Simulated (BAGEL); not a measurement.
**SiH4O2 (SMILES O[SiH2]O) at HF/3-21G (density fitting with cc-pvqz-jkfit)**

Aim: the vertical ionisation energy of SiH4O2 at HF/3-21G (density fitting with cc-pvqz-jkfit), from 2 runs. 

Program for the calculation: BAGEL 1.2.2.

### Step 1. Starting point

The species is SiH4O2 (7 atoms), meant as a singlet with charge 0. As SMILES, `O[SiH2]O`. The shape is that of a PBE0-D4/def2-TZVP optimisation. This is one conformer, not always the lowest.

Bond lengths: O1–Si2 1.642 Å, Si2–O3 1.642 Å, O1–H4 0.958 Å, Si2–H5 1.481 Å, Si2–H6 1.481 Å, O3–H7 0.958 Å. Angles: O1–Si2–O3 113.5°, O1–Si2–H5 111.5°, O1–Si2–H6 103.9°, O3–Si2–H5 103.9°, O3–Si2–H6 111.5°, Si2–O1–H4 117.7°, Si2–O3–H7 117.7°, H5–Si2–H6 112.9°.

### Step 2. The energy at HF/3-21G (density fitting with cc-pvqz-jkfit)

Input file input.json:

```json
{ "bagel" : [

{
  "title" : "molecule",
  "basis" : "3-21g",
  "df_basis" : "cc-pvqz-jkfit",
  "angstrom" : "true",
  "geometry" : [
    { "atom" : "O", "xyz" : [   -1.385150,   -0.243860,   -0.354380 ] },
    { "atom" : "Si", "xyz" : [    0.051410,    0.422210,    0.079240 ] },
    { "atom" : "O", "xyz" : [    1.274030,   -0.668570,    0.183160 ] },
    { "atom" : "H", "xyz" : [   -1.456660,   -0.615580,   -1.234790 ] },
    { "atom" : "H", "xyz" : [    0.526670,    1.393040,   -0.933360 ] },
    { "atom" : "H", "xyz" : [   -0.229300,    1.048860,    1.391580 ] },
    { "atom" : "H", "xyz" : [    1.219010,   -1.336090,    0.868560 ] }
  ]
},
{ "title" : "hf" },
{ "title" : "print", "file" : "orbitals.molden", "orbitals" : "true" }

]}
```

The run is started by

```
$ BAGEL_NUM_THREADS=1 BAGEL input.json > input.out
```

Log:

```text
* using 1 threads per process

  ===============================================================
  ===============================================================

  *** Geometry ***

  { "atom" : "O", "xyz" : [     -2.617554,     -0.460829,     -0.669681 ] },
  { "atom" : "Si", "xyz" : [      0.097151,      0.797861,      0.149742 ] },
  { "atom" : "O", "xyz" : [      2.407568,     -1.263414,      0.346122 ] },
  { "atom" : "H", "xyz" : [     -2.752688,     -1.163278,     -2.333415 ] },
  { "atom" : "H", "xyz" : [      0.995262,      2.632464,     -1.763795 ] },
  { "atom" : "H", "xyz" : [     -0.433314,      1.982058,      2.629705 ] },
  { "atom" : "H", "xyz" : [      2.303595,     -2.524844,      1.641341 ] },

  Number of auxiliary basis functions:      564

  Since a DF basis is specified, we compute 2- and 3-index integrals:
    o Being stored without compression. Storage requirement is 0.007 GB

  Number of basis functions:       39
  Number of electrons      :       34

    * METHOD: MOLECULE                             0.36

  *** RHF ***

  === Nuclear Repulsion ===
   120.4739519771

      * DIIS with orbital gradients will be used.

  === RHF iteration (3-21g) ===
      0       -438.52215639          0.03873565           0.03
      1       -438.63971281          0.02184817           0.03
      2       -438.68717365          0.00143364           0.03
      3       -438.68762753          0.00018659           0.03
      4       -438.68763937          0.00003705           0.03
      5       -438.68763985          0.00000658           0.03
      6       -438.68763987          0.00000100           0.03
      7       -438.68763987          0.00000030           0.03
      8       -438.68763987          0.00000010           0.03
      9       -438.68763987          0.00000002           0.03
     10       -438.68763987          0.00000000           0.03
    * SCF iteration converged.

    * Permanent dipole moment:
           (    0.046042,     0.378137,     0.070898) a.u.

    * METHOD: HF                                   0.42

    * METHOD: PRINT                                0.00

  ===============================================================
```

Wall time 1.1 s (1 thread of Intel Xeon Platinum 8259CL at 2.50GHz (Skylake/Cascade Lake), shared host); peak memory 0.081 GiB.

### Step 3. The doublet cation, same level

Input file input.json:

```json
{ "bagel" : [

{
  "title" : "molecule",
  "basis" : "3-21g",
  "df_basis" : "cc-pvqz-jkfit",
  "angstrom" : true,
  "geometry" : [
    { "atom" : "O", "xyz" : [      -1.385150,      -0.243860,      -0.354380 ] },
    { "atom" : "Si", "xyz" : [       0.051410,       0.422210,       0.079240 ] },
    { "atom" : "O", "xyz" : [       1.274030,      -0.668570,       0.183160 ] },
    { "atom" : "H", "xyz" : [      -1.456660,      -0.615580,      -1.234790 ] },
    { "atom" : "H", "xyz" : [       0.526670,       1.393040,      -0.933360 ] },
    { "atom" : "H", "xyz" : [      -0.229300,       1.048860,       1.391580 ] },
    { "atom" : "H", "xyz" : [       1.219010,      -1.336090,       0.868560 ] }
  ]
},

{ "title" : "uhf", "charge" : 1, "nopen" : 1 },

{ "title" : "print", "file" : "orbitals.molden", "orbitals" : true }

]}
```

The run is started by

```
$ BAGEL_NUM_THREADS=1 BAGEL input.json > input.out
```

Log:

```text
* using 1 threads per process

  ===============================================================
  ===============================================================

  *** Geometry ***

  { "atom" : "O", "xyz" : [     -2.617554,     -0.460829,     -0.669681 ] },
  { "atom" : "Si", "xyz" : [      0.097151,      0.797861,      0.149742 ] },
  { "atom" : "O", "xyz" : [      2.407568,     -1.263414,      0.346122 ] },
  { "atom" : "H", "xyz" : [     -2.752688,     -1.163278,     -2.333415 ] },
  { "atom" : "H", "xyz" : [      0.995262,      2.632464,     -1.763795 ] },
  { "atom" : "H", "xyz" : [     -0.433314,      1.982058,      2.629705 ] },
  { "atom" : "H", "xyz" : [      2.303595,     -2.524844,      1.641341 ] },

  Number of auxiliary basis functions:      564

  Since a DF basis is specified, we compute 2- and 3-index integrals:
    o Being stored without compression. Storage requirement is 0.007 GB

  Number of basis functions:       39
  Number of electrons      :       34

    * METHOD: MOLECULE                             0.31

  *** Open-shell HF ***

  === Nuclear Repulsion ===
   120.4739519771

      * DIIS with orbital gradients will be used.

  === UHF iteration (3-21g) ===
      0       -438.06386032          0.07619289           0.06
      1       -438.18870594          0.05181129           0.06
      2       -438.23013330          0.03444838           0.06
      3       -438.25917002          0.00108637           0.06
      4       -438.25982590          0.00041690           0.06
      5       -438.25998563          0.00014442           0.06
      6       -438.26001126          0.00004944           0.06
      7       -438.26001301          0.00003634           0.08
      8       -438.26001419          0.00002762           0.11
      9       -438.26001512          0.00001789           0.07
     10       -438.26001541          0.00000799           0.06
     11       -438.26001545          0.00000411           0.06
     12       -438.26001547          0.00000351           0.06
     13       -438.26001547          0.00000294           0.06
     14       -438.26001548          0.00000287           0.06
     15       -438.26001548          0.00000271           0.06
     16       -438.26001548          0.00000277           0.06
     17       -438.26001548          0.00000270           0.06
     18       -438.26001547          0.00000235           0.07
     19       -438.26001547          0.00000145           0.06
     20       -438.26001547          0.00000108           0.06
     21       -438.26001547          0.00000064           0.06
     22       -438.26001547          0.00000051           0.06
     23       -438.26001547          0.00000039           0.06
     24       -438.26001547          0.00000019           0.07
     25       -438.26001547          0.00000006           0.06
     26       -438.26001547          0.00000003           0.06
     27       -438.26001547          0.00000002           0.06
     28       -438.26001547          0.00000001           0.06
     29       -438.26001547          0.00000001           0.06
    * SCF iteration converged.

    * S^2 (UHF) is 0.7960

    * Permanent dipole moment:
           (   -0.088033,    -0.721722,    -0.135564) a.u.

    * METHOD: UHF                                  1.99

    * METHOD: PRINT                                0.00

  ===============================================================
```

It took 2.6 s on 1 thread of Intel Xeon Platinum 8259CL at 2.50GHz (Skylake/Cascade Lake), shared host; peak memory 0.081 GiB.

### Step 4. Results

Level: HF/3-21G (density fitting with cc-pvqz-jkfit).

| quantity | value |
| --- | --- |
| singlet SiH4O2: total energy | -438.68764 Eh |
| singlet SiH4O2: dipole moment | 0.98 D |
| singlet SiH4O2: HOMO energy | -12.35 eV |
| singlet SiH4O2: LUMO energy | 5.50 eV |
| singlet SiH4O2: HOMO–LUMO gap | 17.84 eV |
| doublet cation: total energy | -438.26002 Eh |
| doublet cation: ⟨S²⟩ | 0.796 |
| vertical ionisation energy (to the doublet cation) | 11.636 eV |

**Reading.** Removing an electron at fixed nuclei costs 11.64 eV (1123 kJ/mol). The negative HOMO energy of the first species, 12.35 eV, lies 0.71 eV above that difference.
